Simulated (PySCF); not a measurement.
**Nuclear repulsion and electron count by hand**

System: FLi, triplet, at the geometry of the source list (a higher spin typed on purpose: for a closed-shell molecule this is an excited state). Level: R2SCAN/cc-pVDZ (PySCF). Sums are taken with unrounded values, so a last digit can differ.

Coordinates (Å):

```
atom         x         y         z
----  --------  --------  --------
Li1   -0.40640  -0.33510  -0.54900
F2     0.40640   0.33510   0.54900
```

Work out the nuclear repulsion energy and the numbers of alpha and beta electrons.

In atomic units each pair adds Z_i Z_j / r_ij, with r in bohr (1 bohr = 0.529177 Å).
| pair | r (Å) | r (bohr) | Z_i Z_j | term (Eh) |
|---|---|---|---|---|
| Li1-F2 | 1.5216 | 2.8755 | 27 | 9.3897 |
The sum is 9.3897 Eh; PySCF gives 9.3897 Eh. The atomic numbers add up to 12, so at charge +0 there are 12 electrons; multiplicity 3 means 2 unpaired, so 7 alpha and 5 beta.
